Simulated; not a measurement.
Nudged elastic band run: ClH4NSi

The input (input.yaml):

```yaml
crystal:
  periodic: [false, false, false]
  atoms:
    - { symbol: Si, position_ang: [0.226499, 0.059306, 0.001132] }
    - { symbol: Cl, position_ang: [0.512614, 0.09886, 2.068364] }
    - { symbol: H, position_ang: [1.583553, 0.099879, -0.604366] }
    - { symbol: "N", position_ang: [-0.685404, 1.366071, -0.629445] }
    - { symbol: H, position_ang: [-1.684787, 1.412201, -0.463293] }
    - { symbol: H, position_ang: [-0.28127, 2.295452, -0.666954] }
    - { symbol: H, position_ang: [-0.502905, -1.202269, -0.292738] }
basis:
  gaussian: { orbitals: def2-SVP }
hamiltonian:
  xc: pbe0
  dispersion: d4
neb:
  order_check: false
  images: 9
  f_tol: 0.03
  max_iterations: 60
  final_atoms:
    - { symbol: Si, position_ang: [-0.21500688, -0.51719234, -0.48670563] }
    - { symbol: Cl, position_ang: [1.92327773, 1.24838354, 1.63603699] }
    - { symbol: H, position_ang: [1.49713339, 0.17399442, 1.0059169] }
    - { symbol: "N", position_ang: [-0.81410673, 1.07985559, -0.45738824] }
    - { symbol: H, position_ang: [-1.61871948, 1.4520131, -0.95163853] }
    - { symbol: H, position_ang: [-0.34285126, 1.78124775, 0.1105892] }
    - { symbol: H, position_ang: [-1.26142676, -1.08880207, -1.44411068] }
  initial_path:
    images:
      - { positions_ang: [[0.226499, 0.059306, 0.001132], [0.512614, 0.09886, 2.068364], [1.583553, 0.099879, -0.604366], [-0.685404, 1.366071, -0.629445], [-1.684787, 1.412201, -0.463293], [-0.28127, 2.295452, -0.666954], [-0.502905, -1.202269, -0.292738]] }
      - { positions_ang: [[0.1813518, 0.04748267, 0.00095497], [0.66680896, 0.07987006, 2.04374929], [1.59830851, 0.0801269, -0.46184279], [-0.72045989, 1.38964197, -0.62418921], [-1.72431207, 1.41534363, -0.54658201], [-0.29322183, 2.31731019, -0.66920881], [-0.54017548, -1.20027542, -0.33018144]] }
      - { positions_ang: [[0.1362046, 0.03565934, 0.00077794], [0.82100392, 0.06088012, 2.01913458], [1.61306402, 0.06037481, -0.31931959], [-0.75551577, 1.41321294, -0.61893342], [-1.76383713, 1.41848625, -0.62987101], [-0.30517367, 2.33916838, -0.67146362], [-0.57744597, -1.19828184, -0.36762489]] }
      - { positions_ang: [[0.09105739, 0.02383601, 0.00060092], [0.97519887, 0.04189018, 1.99451987], [1.62781953, 0.04062271, -0.17679638], [-0.79057166, 1.43678391, -0.61367763], [-1.8033622, 1.42162888, -0.71316002], [-0.3171255, 2.36102657, -0.67371843], [-0.61471645, -1.19628827, -0.40506833]] }
      - { positions_ang: [[0.04591019, 0.01201268, 0.00042389], [1.12939383, 0.02290024, 1.96990516], [1.64257504, 0.02087062, -0.03427317], [-0.82562754, 1.46035488, -0.60842185], [-1.84288726, 1.42477151, -0.79644902], [-0.32907733, 2.38288476, -0.67597324], [-0.65198693, -1.19429469, -0.44251177]] }
      - { positions_ang: [[0.00076299, 0.00018935, 0.00024686], [1.28358879, 0.0039103, 1.94529045], [1.65733056, 0.00111852, 0.10825003], [-0.86068343, 1.48392585, -0.60316606], [-1.88241233, 1.42791414, -0.87973803], [-0.34102917, 2.40474295, -0.67822805], [-0.68925741, -1.19230111, -0.47995521]] }
      - { positions_ang: [[-0.04239099, -0.10328699, -0.09714364], [1.41152658, 0.25280495, 1.88343976], [1.62529112, 0.0356937, 0.28778341], [-0.85136809, 1.4031118, -0.57401049], [-1.82967376, 1.43273393, -0.89411813], [-0.34139359, 2.28004391, -0.5204646], [-0.80369128, -1.1716013, -0.67278631]] }
      - { positions_ang: [[-0.08554496, -0.20676332, -0.19453413], [1.53946436, 0.50169959, 1.82158907], [1.59325169, 0.07026888, 0.46731678], [-0.84205275, 1.32229775, -0.54485493], [-1.77693519, 1.43755372, -0.90849823], [-0.34175801, 2.15534487, -0.36270115], [-0.91812515, -1.15090149, -0.8656174]] }
      - { positions_ang: [[-0.12869893, -0.31023966, -0.29192463], [1.66740215, 0.75059424, 1.75973838], [1.56121226, 0.10484406, 0.64685016], [-0.83273741, 1.24148369, -0.51569937], [-1.72419662, 1.44237351, -0.92287833], [-0.34212243, 2.03064583, -0.2049377], [-1.03255902, -1.13020168, -1.0584485]] }
      - { positions_ang: [[-0.17185291, -0.413716, -0.38931513], [1.79533994, 0.99948889, 1.69788769], [1.52917282, 0.13941924, 0.82638353], [-0.82342207, 1.16066964, -0.48654381], [-1.67145805, 1.44719331, -0.93725843], [-0.34248685, 1.90594679, -0.04717425], [-1.14699289, -1.10950188, -1.25127959]] }
      - { positions_ang: [[-0.21500688, -0.51719234, -0.48670563], [1.92327773, 1.24838354, 1.63603699], [1.49713339, 0.17399442, 1.0059169], [-0.81410673, 1.07985559, -0.45738824], [-1.61871948, 1.4520131, -0.95163853], [-0.34285126, 1.78124775, 0.1105892], [-1.26142676, -1.08880207, -1.44411068]] }
```

Launched with:

```bash
$ dft run input.yaml --threads 1 --pin off --max-ram 2048MiB --backend cpu --events-out ev --progress --plain --runs-dir out
```

Output, in part (warnings, iteration lines, the closing report on the highest movable image, with atoms numbered from 0):

```
NEB end point (image 0): max|allowed force component| = 1.516e-2 eV/Å (the criterion of neb.relax_end_points is 1.000e-2)
NEB end point (image 10): max|allowed force component| = 1.642e-2 eV/Å (the criterion of neb.relax_end_points is 1.000e-2)
NEB iter   1: max|band force component| = 3.139e0 eV/Å  barrier→ = 3.8669 eV  barrier← = 1.3934 eV  Δτ_max = 0.2000 Å  (280 SCF iters)
NEB iter   2: max|band force component| = 1.423e0 eV/Å  barrier→ = 3.0562 eV  barrier← = 0.5827 eV  Δτ_max = 0.2000 Å  (253 SCF iters)
NEB iter   3: max|band force component| = 1.773e0 eV/Å  barrier→ = 3.1494 eV  barrier← = 0.6759 eV  Δτ_max = 0.1022 Å  (248 SCF iters)
NEB iter   4: max|band force component| = 1.595e0 eV/Å  barrier→ = 3.0697 eV  barrier← = 0.5962 eV  Δτ_max = 0.1010 Å  (242 SCF iters)
NEB iter   5: max|band force component| = 8.603e-1 eV/Å  barrier→ = 2.9335 eV  barrier← = 0.4600 eV  Δτ_max = 0.1960 Å  (247 SCF iters)
NEB iter   6: max|band force component| = 4.468e0 eV/Å  barrier→ = 3.0748 eV  barrier← = 0.6013 eV  Δτ_max = 0.1026 Å  (245 SCF iters)
NEB iter   7: max|band force component| = 7.186e-1 eV/Å  barrier→ = 2.9162 eV  barrier← = 0.4427 eV  Δτ_max = 0.2000 Å  (241 SCF iters)
NEB iter   8: max|band force component| = 1.494e0 eV/Å  barrier→ = 2.8471 eV  barrier← = 0.3735 eV  Δτ_max = 0.1028 Å  (243 SCF iters)
NEB iter   9: max|band force component| = 6.466e-1 eV/Å  barrier→ = 2.8741 eV  barrier← = 0.4006 eV  Δτ_max = 0.2000 Å  (242 SCF iters)
NEB iter  10: max|band force component| = 1.191e0 eV/Å  barrier→ = 2.8196 eV  barrier← = 0.3461 eV  Δτ_max = 0.1013 Å  (243 SCF iters)
NEB iter  11: max|band force component| = 1.094e0 eV/Å  barrier→ = 2.8290 eV  barrier← = 0.3555 eV  Δτ_max = 0.1027 Å  (240 SCF iters)
NEB iter  12: max|band force component| = 5.643e-1 eV/Å  barrier→ = 2.7840 eV  barrier← = 0.3105 eV  Δτ_max = 0.1005 Å  (233 SCF iters)
NEB iter  13: max|band force component| = 9.550e-1 eV/Å  barrier→ = 2.7669 eV  barrier← = 0.2934 eV  Δτ_max = 0.0505 Å  (233 SCF iters)
NEB iter  14: max|band force component| = 4.027e-1 eV/Å  barrier→ = 2.7550 eV  barrier← = 0.2815 eV  CI = image 3  Δτ_max = 0.0987 Å  (227 SCF iters)
NEB iter  15: max|band force component| = 2.921e-1 eV/Å  barrier→ = 2.7831 eV  barrier← = 0.3096 eV  CI = image 3  Δτ_max = 0.0911 Å  (233 SCF iters)
NEB iter  16: max|band force component| = 2.442e-1 eV/Å  barrier→ = 2.7809 eV  barrier← = 0.3074 eV  CI = image 3  Δτ_max = 0.0624 Å  (227 SCF iters)
NEB iter  17: max|band force component| = 1.774e-1 eV/Å  barrier→ = 2.7756 eV  barrier← = 0.3021 eV  CI = image 3  Δτ_max = 0.0497 Å  (226 SCF iters)
NEB iter  18: max|band force component| = 1.454e-1 eV/Å  barrier→ = 2.7723 eV  barrier← = 0.2988 eV  CI = image 3  Δτ_max = 0.0860 Å  (226 SCF iters)
NEB iter  19: max|band force component| = 1.018e-1 eV/Å  barrier→ = 2.7719 eV  barrier← = 0.2983 eV  CI = image 3  Δτ_max = 0.0772 Å  (217 SCF iters)
NEB iter  20: max|band force component| = 7.044e-2 eV/Å  barrier→ = 2.7718 eV  barrier← = 0.2982 eV  CI = image 3  Δτ_max = 0.0651 Å  (213 SCF iters)
NEB iter  21: max|band force component| = 7.772e-2 eV/Å  barrier→ = 2.7717 eV  barrier← = 0.2982 eV  CI = image 3  Δτ_max = 0.0322 Å  (203 SCF iters)
NEB iter  22: max|band force component| = 5.637e-2 eV/Å  barrier→ = 2.7717 eV  barrier← = 0.2982 eV  CI = image 3  Δτ_max = 0.0217 Å  (200 SCF iters)
NEB iter  23: max|band force component| = 5.467e-2 eV/Å  barrier→ = 2.7717 eV  barrier← = 0.2982 eV  CI = image 3  Δτ_max = 0.0253 Å  (199 SCF iters)
NEB iter  24: max|band force component| = 4.903e-2 eV/Å  barrier→ = 2.7717 eV  barrier← = 0.2982 eV  CI = image 3  Δτ_max = 0.0322 Å  (192 SCF iters)
NEB iter  25: max|band force component| = 4.778e-2 eV/Å  barrier→ = 2.7717 eV  barrier← = 0.2982 eV  CI = image 3  Δτ_max = 0.0323 Å  (190 SCF iters)
NEB iter  26: max|band force component| = 4.456e-2 eV/Å  barrier→ = 2.7717 eV  barrier← = 0.2982 eV  CI = image 3  Δτ_max = 0.0326 Å  (194 SCF iters)
NEB iter  27: max|band force component| = 2.350e-1 eV/Å  barrier→ = 2.7717 eV  barrier← = 0.2982 eV  CI = image 3  Δτ_max = 0.0161 Å  (180 SCF iters)
NEB iter  28: max|band force component| = 5.340e-2 eV/Å  barrier→ = 2.7717 eV  barrier← = 0.2982 eV  CI = image 3  Δτ_max = 0.0326 Å  (181 SCF iters)
NEB iter  29: max|band force component| = 9.953e-2 eV/Å  barrier→ = 2.7717 eV  barrier← = 0.2982 eV  CI = image 3  Δτ_max = 0.0162 Å  (183 SCF iters)
NEB iter  30: max|band force component| = 2.170e-2 eV/Å  barrier→ = 2.7717 eV  barrier← = 0.2982 eV  CI = image 3  Δτ_max = 0.0000 Å  (411 SCF iters)
Total energy: -21938.01133193 eV, -806.2070463302 hartree
Atom 0 at     0.218800     0.064379    -0.529751 Å, force     0.000026     0.000325    -0.000069 eV/Å
Atom 1 at     1.195584    -0.091338     1.965816 Å, force     0.000017     0.000019     0.000078 eV/Å
Atom 2 at     1.555705     0.081175     0.438884 Å, force    -0.000038    -0.000022    -0.000066 eV/Å
Atom 3 at    -0.805578     1.410757    -0.707185 Å, force    -0.000185    -0.001231     0.000162 eV/Å
Atom 4 at    -1.808038     1.392857    -0.552627 Å, force    -0.000264     0.000323    -0.000027 eV/Å
Atom 5 at    -0.449002     2.351367    -0.832942 Å, force     0.000381     0.000545    -0.000052 eV/Å
Atom 6 at    -0.739171    -1.079696    -0.369495 Å, force     0.000063     0.000041    -0.000026 eV/Å
Dipole moment:    -0.426848     0.356114    -0.553325 e Å
```

The forces met the threshold. Neighbouring images differ by up to 1.5 eV, so the band resolves the path poorly. A vibrational analysis at the climbing image gives one clearly imaginary mode, 724i cm⁻¹: a first-order saddle point. The orbitals stay closed-shell, which can raise the energy where a bond breaks towards radicals; this wasn't checked here.

Final band (atoms are numbered from 1 in the order of the input):

| image | path coordinate (Å) | energy (kcal/mol) | Si1–Cl2 (Å) | Si1–H3 (Å) | Cl2–H3 (Å) |
| --- | --- | --- | --- | --- | --- |
| 0 | 0.00 | 0.0 | 2.09 | 1.49 | 2.88 |
| 1 | 0.51 | 8.0 | 2.12 | 1.47 | 2.49 |
| 2 | 1.03 | 42.3 | 2.36 | 1.47 | 2.01 |
| 3 | 1.54 | 63.9 | 2.68 | 1.65 | 1.58 |
| 4 | 2.10 | 59.5 | 3.12 | 2.13 | 1.33 |
| 5 | 2.66 | 58.9 | 3.41 | 2.31 | 1.32 |
| 6 | 3.22 | 58.7 | 3.60 | 2.38 | 1.31 |
| 7 | 3.78 | 58.3 | 3.70 | 2.42 | 1.31 |
| 8 | 4.34 | 58.0 | 3.66 | 2.41 | 1.31 |
| 9 | 4.90 | 57.5 | 3.57 | 2.38 | 1.32 |
| 10 | 5.46 | 57.0 | 3.49 | 2.37 | 1.32 |

Time of the run: 7.2 min on 1 thread of Arm Neoverse V2, on a shared host, peak memory 0.13 GiB.
